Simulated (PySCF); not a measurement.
A species of formula C4H8O has this rotational fingerprint, computed with PBE0/def2-SVPD in PySCF (dipole) on a GFN2-xTB geometry, gas phase:

```
Rotational constants : A = 7198, B = 7015, C = 4036 MHz
Dipole components    : |μa| = 1.85 D, |μb| = 0.00 D, |μc| = 0.00 D
Inertial defect      : -17.03 u·Å²
κ                    : 0.88
```

Question: Which candidate fits, each taken in the one conformer that was computed?
A. `[CH2:1]1[CH2:2][CH2:3][O:4][CH2:5]1` with C5–C1–C2–C3 36°, C1–C2–C3–O4 -31°, C2–C3–O4–C5 12°, C3–O4–C5–C1 12° (tetrahydrofuran)
B. `[CH3:1]/[CH:2]=[CH:3]\[CH2:4][OH:5]` with C2–C3–C4–O5 -167°, C3–C4–O5–H 56° ((Z)-2-buten-1-ol)
C. `[CH3:1][CH:2]([CH3:3])[CH:4]=[O:5]` with C1–C2–C4–O5 122°

Answer: A. It is C1CCOC1, an asymmetric top, point group C2. The candidates at the same level (rigid rotor, commonest isotopes):

```tsv
SMILES	A (MHz)	B (MHz)	C (MHz)	μa (D)	μb (D)	μc (D)	Δ (u·Å²)	point group	rotor
C/C=C\CO	15164	2489	2221	1.57	0.14	0.94	-8.82	C1	near-prolate asymmetric top
C1CCOC1	7198	7015	4036	1.85	0.00	0.00	-17.03	C2	asymmetric top
CC(C)C=O	7804	3757	2844	2.95	0.01	0.67	-21.57	near Cs	asymmetric top
```

`C/C=C\CO` has A 111 % too high; `CC(C)C=O` has B 46 % too low. In the right answer the symmetry axis of this C2 structure is a, so μb and μc vanish by symmetry. No structure here is proved a minimum.

Run times: 3 timed runs behind this (TDDFT PBE0/def2-SVPD; inputs of 13 atoms) took 14 to 19 s of wall time each, on one thread of Intel Xeon Platinum 8259CL (where recorded). Some hosts were shared with other jobs, which can slow a run.
